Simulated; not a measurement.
## What each rung costs, and what it gives

The pair of OH⁻ (SMILES [OH-], atoms 1–2) and OCS (SMILES O=C=S, atoms 3–5), both closed shells, in one local arrangement (a lower one may exist), relaxed at PBE0-D4/def2-TZVPD:

O1  (0.272, 0.320, -2.128)
H2  (-0.449, -0.240, -2.432)
O3  (-0.266, -0.344, 2.748)
C4  (0.080, -0.017, 1.672)
S5  (0.363, 0.282, 0.139)
(Å)

Interaction energies are counterpoise-corrected; the time is that of the whole pair.

Computed with an electronic-structure code (basis: as named in each row); correlated methods freeze the cores. B3LYP uses VWN-RPA correlation. Extrapolation: Hartree–Fock as exp(−7.88 √X), correlation as X^−2.97.

Times are rough, for one single point on 2 threads of a shared host (Intel Xeon Platinum 8375C).

The estimate by CCSD(T) at an estimated basis limit (MP2 extrapolated from triple and quadruple zeta, plus CCSD(T) − MP2 in triple zeta) is -0.813 eV.

| method | basis | time (s) | interaction energy (eV) | method less estimate |
| --- | --- | --- | --- | --- |
| revPBE-D4 | def2-TZVPPD | 2 | -0.954 | -0.141 |
| BLYP-D4 | def2-TZVPPD | 2 | -0.912 | -0.099 |
| PBE-D4 | def2-TZVPPD | 2 | -1.033 | -0.220 |
| PBE0-D4 | def2-TZVPPD | 2 | -0.977 | -0.163 |
| HSE06-D4 | def2-TZVPPD | 2 | -0.985 | -0.172 |
| r2SCAN-D4 | def2-TZVPPD | 2 | -1.022 | -0.209 |
| B3LYP-D4 | def2-TZVPPD | 2 | -0.900 | -0.087 |
| B2PLYP | def2-TZVPPD | 4 | -0.797 | 0.016 |
| B97M-V | def2-TZVPPD | 5 | -0.891 | -0.078 |
| wB97X-V | def2-TZVPPD | 5 | -0.785 | 0.028 |
| wB97M-V | def2-TZVPPD | 6 | -0.817 | -0.003 |
| MP2 | def2-QZVPPD | 9 | -0.780 | 0.033 |
| CCSD(T) | def2-TZVPPD | 31 | -0.713 | 0.100 |

The T1 diagnostic stays at or below 0.026.
